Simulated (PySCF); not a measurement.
# revPBE/cc-pVDZ run of C3H2N2 (malononitrile)

Aim: the energy change on altering one bond length of C3H2N2 (malononitrile) at revPBE/cc-pVDZ, from 2 runs. The job is set up through a Python script.

The results are computed with PySCF 2.14.0.

1 further run of the same task is left out (set aside as unsound or not needed).

**1. Starting point**

The species is C3H2N2 (7 atoms), meant as a singlet with charge 0. As SMILES, `N#CCC#N`. Geometry: relaxed at GFN2-xTB.

Bond lengths: N1–C2 1.141 Å, C2–C3 1.447 Å, C3–C4 1.447 Å, C4–N5 1.141 Å, C3–H6 1.096 Å, C3–H7 1.096 Å. Angles: N1–C2–C3 179.6°, C2–C3–C4 110.0°, C3–C4–N5 179.8°, C2–C3–H6 109.3°, C2–C3–H7 109.4°, C4–C3–H6 109.3°, C4–C3–H7 109.4°, H6–C3–H7 109.4°.

**2. A single-point energy at revPBE/cc-pVDZ**

job.py

```python
# malononitrile
from pyscf import gto, dft

molecule = gto.M(
    atom='''
N     -1.026310    -4.160175     1.137199
C     -0.722556    -2.042510     0.870294
C     -0.329455     0.644680     0.547643
C      1.194987     1.106718    -1.675847
N      2.402220     1.465502    -3.425809
H      0.641468     1.399021     2.213682
H     -2.160354     1.586746     0.332819
''',
    max_memory=1860,
    basis='cc-pvdz',
    verbose=3,
    spin=0,
    unit='bohr',
)

mf = dft.RKS(molecule, xc='revpbe')
mf.conv_tol = 1e-10
mf.grids.level = 5
mf.kernel()
if not mf.converged:
    mf = mf.newton().run(mf.mo_coeff, mf.mo_occ)

energy = mf.e_tot
print('E(%s) = %.9f' % ('REVPBE', energy))
```

On the command line:

```sh
$ OMP_NUM_THREADS=1 python job.py
```

Log:

```text
converged SCF energy = -224.935180713191
E(REVPBE) = -224.935180713
```

It took 16 s on 1 thread of Arm Neoverse V2, shared host; peak memory 0.4 GiB.

**3. The distorted shape at the same level**

calc.py

```python
from pyscf import gto, dft

mol = gto.M(
    atom=[
    ('N', (-0.946446, -2.323719, 1.190085)),
    ('C', (-0.785706, -1.203099, 1.048845)),
    ('C', (-0.577686, 0.218901, 0.878105)),
    ('C', (0.632360, 0.585650, -0.886820)),
    ('N', (1.271200, 0.775510, -1.812860)),
    ('H', (-0.063896, 0.618081, 1.759735)),
    ('H', (-1.546556, 0.717421, 0.764425)),
],
    max_memory=1860,
    verbose=3,
    basis='cc-pvdz',
    spin=0,
    charge=0,
)

mf = dft.RKS(mol)
mf.xc = 'revpbe'
mf.grids.level = 5
mf.conv_tol = 1e-10
mf.kernel()
if not mf.converged:
    mf = mf.newton().run(mf.mo_coeff, mf.mo_occ)

etot = mf.e_tot
print('E = %.10f Eh' % etot)
```

On the command line:

```sh
$ OMP_NUM_THREADS=1 python calc.py
```

Log:

```text
converged SCF energy = -224.846219231757
E = -224.8462192318 Eh
```

It took 19 s on 1 thread of Arm Neoverse V2, shared host; peak memory 0.4 GiB.

**4. Results**

Level: revPBE/cc-pVDZ.

| quantity | value |
| --- | --- |
| first shape: total energy | -224.93518 Eh |
| first shape: dipole moment | 3.66 D |
| first shape: HOMO energy | -8.44 eV |
| first shape: LUMO energy | -1.11 eV |
| first shape: HOMO–LUMO gap | 7.33 eV |
| distorted shape: total energy | -224.84622 Eh |
| distorted shape: dipole moment | 3.95 D |
| distorted shape: HOMO energy | -8.40 eV |
| distorted shape: LUMO energy | -4.61 eV |
| distorted shape: HOMO–LUMO gap | 3.79 eV |
| energy change with the C3–C4 bond stretched from 1.447 to 2.171 Å | 2.421 eV |

What this shows: With the C3–C4 bond stretched from 1.447 to 2.171 Å the energy rises by 2.42 eV (56 kcal/mol). The first shape isn't relaxed at this level, so the change isn't measured from a minimum. A restricted reference can't describe the breaking bond well at this length. Mulliken charges (first shape) run from -0.09 on N1 to +0.11 on H6.
